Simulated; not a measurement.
## How the smallest direct gap on the k points sampled of 1T (CdI2-type) ZrS2 moves with the method

No measured value is used here.

```json
[
 {"level (code)": "LDA+SOC", "value (eV)": "1.36", "cell (Å³/atom)": "22.50"},
 {"level (code)": "PBE+SOC", "value (eV)": "1.47", "cell (Å³/atom)": "22.50"},
 {"level (code)": "RPBE", "value (eV)": "1.74", "cell (Å³/atom)": "30.67"},
 {"level (code)": "PBE-D4", "value (eV)": "?", "cell (Å³/atom)": "22.37"},
 {"level (code)": "r²SCAN+rVV10", "value (eV)": "1.80", "cell (Å³/atom)": "22.83"},
 {"level (code)": "B3LYP (VWN-RPA form)", "value (eV)": "2.72", "cell (Å³/atom)": "22.50"},
 {"level (code)": "dielectric-dependent PBEsol hybrid", "value (eV)": "?", "cell (Å³/atom)": "21.81"},
 {"level (code)": "r²SCAN0", "value (eV)": "?", "cell (Å³/atom)": "22.50"},
 {"level (code)": "Hartree–Fock", "value (eV)": "8.77", "cell (Å³/atom)": "22.50"}
]
```

**Question.** What belongs in the gaps?

**Answer.** 
- PBE-D4, value (eV): 1.50
- dielectric-dependent PBEsol hybrid, value (eV): 1.91
- r²SCAN0, value (eV): 3.28

At these levels the smallest gap is indirect and lower: LDA+SOC 0.73, PBE+SOC 0.85, RPBE 1.29, PBE-D4 0.79, r²SCAN+rVV10 1.17, B3LYP (VWN-RPA form) 2.06, dielectric-dependent PBEsol hybrid 1.10, r²SCAN0 2.54, Hartree–Fock 7.71 eV. Computed values are for a static lattice. Spin–orbit coupling is included only where a level's name says +SOC; with heavier elements it mostly lowers gaps and can invert bands.  RPBE: for a layered or molecular solid the relaxed cell lies over 5 % above the published volume, where the minimum can be shallow. RPBE: the cell comes from a level without a dispersion term, which matters for the spacing of layers, chains or molecules. Values are at a fixed cell, not relaxed at this level and not confirmed as the measured one; RPBE at the level's own equilibrium cell; PBE-D4 at the level's own equilibrium cell; r²SCAN+rVV10 at the level's own equilibrium cell; dielectric-dependent PBEsol hybrid at the PBE-D3(BJ) cell; r²SCAN0 at the same fixed published cell as LDA+SOC, PBE+SOC, B3LYP and Hartree–Fock. Cutoffs and k meshes differ between the levels. The program's density-functional and Hartree–Fock values are scalar-relativistic unless marked +SOC, with PAW data made under PBE.
